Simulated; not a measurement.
**H5OSi2: vertical and adiabatic energies of changing the electron count from a Python script**

A script is to give vertical and adiabatic energies of changing the electron count; the system is H5OSi2.

Program: an electronic-structure code through its Python package. Level of theory: B3LYP+D4/def2-SVP. These are calculated values, not measurements.

## Step 1: The system

Bond lengths: O1–Si2 1.627 Å, Si2–Si3 2.289 Å, O1–H4 0.978 Å, Si2–H5 1.498 Å, Si2–H6 1.500 Å, Si3–H7 1.546 Å, Si3–H8 1.440 Å. Angles: O1–Si2–Si3 109.1°, O1–Si2–H5 107.4°, O1–Si2–H6 109.3°, Si3–Si2–H5 111.1°, Si3–Si2–H6 110.7°, H5–Si2–H6 109.2°, Si2–O1–H4 111.8°, Si2–Si3–H7 110.7°, Si2–Si3–H8 112.4°, H7–Si3–H8 106.8°.

No structure file is read: the coordinates are typed or built in the script.

## Step 2: Script

File adiabatic_h5osi2.py:

```python
# -*- coding: utf-8 -*-
"""How H5OSi2 relaxes after losing an electron."""

import itertools
import logging
import sys

import dft
from ase.data import atomic_numbers, covalent_radii
import numpy as np

logging.basicConfig(stream=sys.stdout, format="[%(levelname)s] %(message)s")
logger = logging.getLogger("run")
logger.setLevel(logging.INFO)

geometry_ang = [
    ("O", (-1.1721, -0.2572, -1.4303)),
    ("Si", (0.1435, 0.316, -0.6643)),
    ("Si", (0.5677, -0.9831, 1.1715)),
    ("H", (-1.9566, 0.3049, -1.2739)),
    ("H", (1.2843, 0.2664, -1.6345)),
    ("H", (-0.0983, 1.7405, -0.2614)),
    ("H", (1.8337, -0.4905, 1.9104)),
    ("H", (-0.5101, -0.9541, 2.1267)),
]
molecule = dft.Crystal.molecule()
for symbol, xyz in geometry_ang:
    molecule = molecule.atom(symbol, xyz)

job = (
    molecule.calculation()
    .basis(gaussian="def2-SVP")
    .functional("b3lyp", dispersion="d4")
    .spin("collinear", total=1)
    .scf(lower_state_search="light")
)
symbols = [site.symbol for site in molecule.cartesian_sites]
start = np.array([site.position_ang for site in molecule.cartesian_sites], dtype=float)
summary = job.relax(force_tolerance=0.01).run(threads=1, pin="off").report
end = np.array(summary["positions_ang"])

minimum = dft.Crystal.molecule()
for symbol, place in zip(symbols, end):
    minimum = minimum.atom(symbol, place.tolist())
ion = (
    minimum.calculation()
    .basis(gaussian="def2-SVP")
    .functional("b3lyp", dispersion="d4")
    .scf(lower_state_search="light")
    .charge(1)
)
vertical = ion.run(threads=1, pin="off").report
settled = ion.relax(force_tolerance=0.01, max_steps=80).run(threads=1, pin="off").report
logger.info(f"vertical ionisation energy   {vertical['free_energy_ev'] - summary['free_energy_ev']:.3f} eV")
logger.info(f"adiabatic, no zero point     {settled['free_energy_ev'] - summary['free_energy_ev']:.3f} eV")
logger.info(f"relaxation energy of the ion {vertical['free_energy_ev'] - settled['free_energy_ev']:.3f} eV")
ionised = np.array(settled["positions_ang"])
# pairs closer than 1.2 times the sum of covalent radii, before or after
radius = [covalent_radii[atomic_numbers[s]] for s in symbols]
span = lambda where, i, j: np.linalg.norm(where[i] - where[j])
bonded = [(i, j) for i, j in itertools.combinations(range(len(symbols)), 2) if min(span(end, i, j), span(ionised, i, j)) < 1.2 * (radius[i] + radius[j])]
logger.info("pair        before    after (A)")
for i, j in bonded:
    print(f"{symbols[i]}{i}-{symbols[j]}{j}".ljust(10), f"{span(end, i, j):8.4f} {span(ionised, i, j):8.4f}")
```

## Step 3: What the engine is handed

The package turns the script's settings into the engine's input (first run):

```yaml
crystal:
  periodic: [false, false, false]
  atoms:
    - { symbol: O, position_ang: [-1.1721, -0.2572, -1.4303] }
    - { symbol: Si, position_ang: [0.1435, 0.316, -0.6643] }
    - { symbol: Si, position_ang: [0.5677, -0.9831, 1.1715] }
    - { symbol: H, position_ang: [-1.9566, 0.3049, -1.2739] }
    - { symbol: H, position_ang: [1.2843, 0.2664, -1.6345] }
    - { symbol: H, position_ang: [-0.0983, 1.7405, -0.2614] }
    - { symbol: H, position_ang: [1.8337, -0.4905, 1.9104] }
    - { symbol: H, position_ang: [-0.5101, -0.9541, 2.1267] }
basis:
  gaussian:
    orbitals: def2-SVP
hamiltonian:
  xc: b3lyp
  dispersion: d4
magnetization:
  spin_polarized: true
  initial_magnetization: 1.0
scf:
  lower_state_search: light
relax:
  f_tol: 0.01
```

## Step 4: Running it

Command:

```console
python adiabatic_h5osi2.py
```

Log:

```text
[INFO] vertical ionisation energy   8.328 eV
[INFO] adiabatic, no zero point     7.577 eV
[INFO] relaxation energy of the ion 0.751 eV
[INFO] pair        before    after (A)
O0-Si1       1.6738   1.6338
O0-H3        0.9643   0.9666
Si1-Si2      2.3515   2.4214
Si1-H4       1.4867   1.4811
Si1-H5       1.5005   1.4856
Si2-H6       1.4968   1.4888
Si2-H7       1.4981   1.4879
```

Run time: 86 s. Hardware: 1 thread of Intel Xeon Platinum 8488C (Sapphire Rapids), shared host; peak memory 0.27 GiB.

## Step 5: What changed from run to run

The engine's inputs for the other runs:

Run 2, against run 1:

```diff
@@ -4,8 +4,8 @@
-    - { symbol: O, position_ang: [-1.1721, -0.2572, -1.4303] }
-    - { symbol: Si, position_ang: [0.1435, 0.316, -0.6643] }
-    - { symbol: Si, position_ang: [0.5677, -0.9831, 1.1715] }
-    - { symbol: H, position_ang: [-1.9566, 0.3049, -1.2739] }
-    - { symbol: H, position_ang: [1.2843, 0.2664, -1.6345] }
-    - { symbol: H, position_ang: [-0.0983, 1.7405, -0.2614] }
-    - { symbol: H, position_ang: [1.8337, -0.4905, 1.9104] }
-    - { symbol: H, position_ang: [-0.5101, -0.9541, 2.1267] }
+    - { symbol: O, position_ang: [-1.1904543124978133, -0.07760528034033627, -1.5396157565033506] }
+    - { symbol: Si, position_ang: [0.17700790970482247, 0.4249475443257879, -0.7154865414284883] }
+    - { symbol: Si, position_ang: [0.5527847296706894, -0.9262327844359273, 1.1720717912479006] }
+    - { symbol: H, position_ang: [-2.0233358946659092, -0.0748188167434292, -1.0535478052985652] }
+    - { symbol: H, position_ang: [1.313740681420395, 0.28192845361688385, -1.66294844373976] }
+    - { symbol: H, position_ang: [0.0736146699960214, 1.8662811571236706, -0.311132445396721] }
+    - { symbol: H, position_ang: [1.7951667980909534, -0.586465721438201, 1.9346312417915381] }
+    - { symbol: H, position_ang: [-0.6064245817191601, -0.9651345521084488, 2.1202279593274476] }
@@ -18,3 +18 @@
-magnetization:
-  spin_polarized: true
-  initial_magnetization: 1.0
+total_charge: 1.0
@@ -23,2 +20,0 @@
-relax:
-  f_tol: 0.01
```

Run 3, against run 1:

```diff
@@ -4,8 +4,8 @@
-    - { symbol: O, position_ang: [-1.1721, -0.2572, -1.4303] }
-    - { symbol: Si, position_ang: [0.1435, 0.316, -0.6643] }
-    - { symbol: Si, position_ang: [0.5677, -0.9831, 1.1715] }
-    - { symbol: H, position_ang: [-1.9566, 0.3049, -1.2739] }
-    - { symbol: H, position_ang: [1.2843, 0.2664, -1.6345] }
-    - { symbol: H, position_ang: [-0.0983, 1.7405, -0.2614] }
-    - { symbol: H, position_ang: [1.8337, -0.4905, 1.9104] }
-    - { symbol: H, position_ang: [-0.5101, -0.9541, 2.1267] }
+    - { symbol: O, position_ang: [-1.1904543124978133, -0.07760528034033627, -1.5396157565033506] }
+    - { symbol: Si, position_ang: [0.17700790970482247, 0.4249475443257879, -0.7154865414284883] }
+    - { symbol: Si, position_ang: [0.5527847296706894, -0.9262327844359273, 1.1720717912479006] }
+    - { symbol: H, position_ang: [-2.0233358946659092, -0.0748188167434292, -1.0535478052985652] }
+    - { symbol: H, position_ang: [1.313740681420395, 0.28192845361688385, -1.66294844373976] }
+    - { symbol: H, position_ang: [0.0736146699960214, 1.8662811571236706, -0.311132445396721] }
+    - { symbol: H, position_ang: [1.7951667980909534, -0.586465721438201, 1.9346312417915381] }
+    - { symbol: H, position_ang: [-0.6064245817191601, -0.9651345521084488, 2.1202279593274476] }
@@ -18,3 +18 @@
-magnetization:
-  spin_polarized: true
-  initial_magnetization: 1.0
+total_charge: 1.0
@@ -24,0 +23 @@
+  max_steps: 80
```

## Step 6: The engine's runs

The 3 runs, in the order started:

```csv
run,kind of run,system,unpaired or total moment,energy (eV),<S²>,SCF cycles in all,CPU time (s)
1,relaxation,H5OSi2,1,-17877.8932,0.75,127,54
2,single point,"H5OSi2, charge +1",not set,-17869.5654,0.00,18,1.4
3,relaxation,"H5OSi2, charge +1",not set,-17870.3160,0.00,121,30
```

Totals carry meaning only in balanced differences at one level of theory.

## Step 7: How the relaxation of run 1 went

The steps of the relaxation:

```csv
step,E - E(step 1) (eV),largest force component (eV/Å)
1,0.0000,2.0931
2,-0.1229,0.8690
3,-0.1478,0.2538
4,-0.1536,0.2953
5,-0.1576,0.0696
6,-0.0592,2.6259
7,-0.1629,0.1715
8,-0.1586,0.7997
9,-0.1654,0.1106
10,-0.1676,0.0732
11,-0.1687,0.2656
12,-0.1689,0.1193
13,-0.1702,0.0271
14,-0.1703,0.0169
15,-0.1704,0.0368
16,-0.1705,0.0166
17,-0.1705,0.0449
18,-0.1705,0.0029
```

Step 1 is the start. Steps 6, 8, 17 were tried and not accepted.

Before: Bond lengths: O1–Si2 1.627 Å, Si2–Si3 2.289 Å, O1–H4 0.978 Å, Si2–H5 1.498 Å, Si2–H6 1.500 Å, Si3–H7 1.546 Å, Si3–H8 1.440 Å. Angles: O1–Si2–Si3 109.1°, O1–Si2–H5 107.4°, O1–Si2–H6 109.3°, Si3–Si2–H5 111.1°, Si3–Si2–H6 110.7°, H5–Si2–H6 109.2°, Si2–O1–H4 111.8°, Si2–Si3–H7 110.7°, Si2–Si3–H8 112.4°, H7–Si3–H8 106.8°.

After: Bond lengths: O1–Si2 1.674 Å, Si2–Si3 2.352 Å, O1–H4 0.964 Å, Si2–H5 1.487 Å, Si2–H6 1.501 Å, Si3–H7 1.497 Å, Si3–H8 1.498 Å. Angles: O1–Si2–Si3 110.7°, O1–Si2–H5 106.4°, O1–Si2–H6 111.4°, Si3–Si2–H5 109.5°, Si3–Si2–H6 110.3°, H5–Si2–H6 108.5°, Si2–O1–H4 117.2°, Si2–Si3–H7 114.3°, Si2–Si3–H8 113.5°, H7–Si3–H8 109.0°.

## Step 8: Path of the relaxation of run 3

The steps of the relaxation:

```
step  energy from step 1 (eV)  largest force component (eV/Å)
   1                   0.0000                          2.7965
   2                  -0.5638                          0.7799
   3                  -0.6635                          0.7855
   4                  -0.6930                          0.6538
   5                  -0.7153                          0.4663
   6                  -0.7361                          0.2291
   7                  -0.7416                          0.2154
   8                  -0.7473                          0.1946
   9                  -0.7440                          0.1662
  10                  -0.7487                          0.0461
  11                  -0.7496                          0.1116
  12                  -0.7499                          0.0795
  13                  -0.7504                          0.0351
  14                  -0.7505                          0.0217
  15                  -0.7505                          0.0131
  16                  -0.7506                          0.0127
  17                  -0.7506                          0.0098
```

Step 1 is the start. Step 9 was tried and not accepted.

Before: Bond lengths: O1–Si2 1.674 Å, Si2–Si3 2.352 Å, O1–H4 0.964 Å, Si2–H5 1.487 Å, Si2–H6 1.501 Å, Si3–H7 1.497 Å, Si3–H8 1.498 Å. Angles: O1–Si2–Si3 110.7°, O1–Si2–H5 106.4°, O1–Si2–H6 111.4°, Si3–Si2–H5 109.5°, Si3–Si2–H6 110.3°, H5–Si2–H6 108.5°, Si2–O1–H4 117.2°, Si2–Si3–H7 114.3°, Si2–Si3–H8 113.5°, H7–Si3–H8 109.0°.

After: Bond lengths: O1–Si2 1.634 Å, Si2–Si3 2.421 Å, O1–H4 0.967 Å, Si2–H5 1.481 Å, Si2–H6 1.486 Å, Si3–H7 1.489 Å, Si3–H8 1.488 Å. Angles: O1–Si2–Si3 105.1°, O1–Si2–H5 112.5°, O1–Si2–H6 117.8°, Si3–Si2–H5 100.7°, Si3–Si2–H6 103.2°, H5–Si2–H6 114.9°, Si2–O1–H4 124.9°, Si2–Si3–H7 124.2°, Si2–Si3–H8 124.6°, H7–Si3–H8 111.2°.

## Step 9: Summary of results

| quantity | value |
| --- | --- |
| vertical ionisation energy | 8.328 eV |
| adiabatic ionisation energy, no zero point | 7.577 eV |
| runs compared | 3 |

What this shows: The ionisation energy is a difference of two total energies at the neutral geometry; letting the ion relax lowers it by 0.75 eV. Run 1: The relaxation took 14 moves; the largest shift is 0.444 Å, of atom 4 (H). Run 3: The relaxation took 15 moves; the largest shift is 0.580 Å, of atom 8 (H). The energies are electronic: no zero-point or thermal terms, and the basis set is short of its limit. The product may relax into another structure. The species is open-shell (spin multiplicity 2). b3lyp holds the VWN-RPA fit, as in Gaussian; the form of ORCA and Turbomole is b3lyp5. The spin of the ions was assumed; an unrestricted or higher-spin state can lie lower by tenths of an eV.
